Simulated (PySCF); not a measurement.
Species: C₄H₆ (charge +1 and doublet state).
SMILES with atom numbers: `[CH+:1]=[C:2][CH2:3][CH3:4]` (hydrogens: H5 on C1; H6, H7 on C3; H8, H9, H10 on C4)

Geometry (GFN2-xTB, Å), atoms numbered from 1 in this order:
```
atom  x, y, z in Å
C1     2.307    0.104   -0.055
C2     1.134   -0.220   -0.061
C3    -0.231   -0.593   -0.072
C4    -1.243    0.496    0.098
H5     3.330    0.373   -0.052
H6    -0.379   -1.399    0.680
H7    -0.429   -1.180   -0.995
H8    -2.256    0.101    0.078
H9    -1.085    1.054    1.030
H10   -1.138    1.269   -0.674
```

The hyperfine couplings belong to this conformer and change with its torsions.

The calculation used UKS B3LYP, pcH-1 on C H, non-relativistic, mean-field spin-orbit, GIAO in PySCF. Isolated species at its GFN2-xTB geometry, gas phase. A GFN2-xTB geometry isn't a minimum of the functional, and hyperfine couplings can be far from their values at a DFT geometry, by a factor of two or more for some ions and for spin on atoms past the first row. Stability of the SCF solution: not tested.

Principal values of hyperfine tensors in MHz (contact and dipolar terms together), for some of the nuclei:

| atom | isotope | A1 | A2 | A3 | alike by the symmetry of this geometry |
| --- | --- | --- | --- | --- | --- |
| H6 | 1H | 209.25 | 212.67 | 232.29 | H7 |
| H10 | 1H | 46.28 | 49.54 | 53.42 | H9 |
| H5 | 1H | -69.08 | -52.24 | -19.60 | none |
| C1 | 13C | -19.66 | -17.72 | 123.02 | none |
| C2 | 13C | -43.04 | -28.87 | 46.22 | none |
| C4 | 13C | -8.96 | -7.94 | -2.14 | none |
| H8 | 1H | -4.49 | -4.16 | 0.31 | none |

Problem. Give the isotropic coupling of each nucleus in MHz and in mT (g = 2.0083), and the anisotropic part.

Solution. a_iso is a third of the trace, T = A − a_iso, and a(mT) = a(MHz)/(g × 13.996).

```
atom  a_iso (MHz)  a_iso (mT)      T1      T2     T3
  H6       218.07       7.758   -8.82   -5.40  14.22
 H10        49.74       1.770   -3.47   -0.20   3.67
  H5       -46.97      -1.671  -22.11   -5.27  27.38
  C1        28.55       1.016  -48.21  -46.27  94.47
  C2        -8.56      -0.305  -34.48  -20.31  54.78
  C4        -6.35      -0.226   -2.62   -1.59   4.21
  H8        -2.78      -0.099   -1.71   -1.38   3.09
```

Problem. What spin density at the nucleus of C4 lies behind its contact coupling (g_N = 1.40482)?

Solution. a_FC = 800.24 MHz bohr³ × g_N × ρ(0)/(2S). With a_FC = -6.35 MHz and 2S = 1, ρ(0) = -0.005647 bohr⁻³.

Problem. C3 (13C, g_N = 1.40482) isn't in the table. Its spin density at the nucleus is -0.01737 bohr⁻³. What is its contact coupling?

Solution. By the same relation, a_FC = -19.53 MHz. Its full tensor has the principal values -30.86, -28.68, 0.94 MHz.

Problem. Name the largest traceless tensor T of the table and describe it.

Solution. C1: -48.2, -46.3, 94.5 MHz, nearly axial, close to the ratio −1:−1:+2, the form that spin in one p orbital centred on that nucleus gives.

Problem. What first-order splitting does H10 cause when the field lies along A1, A2 or A3 of its tensor (g taken as isotropic, no quadrupole term)?

Solution. 2 lines (I = 1/2), spaced by |A_i|/(g × 13.996): 1.65, 1.76, 1.90 mT along the axes of A1, A2 and A3.

The SMILES draws the unpaired electron on C2; the largest computed Mulliken spin population is on C1 (0.53 against 0.25).

Cost: the PySCF run behind this (10 atoms in its input) took 12 s of wall time on one thread (processor not recorded).
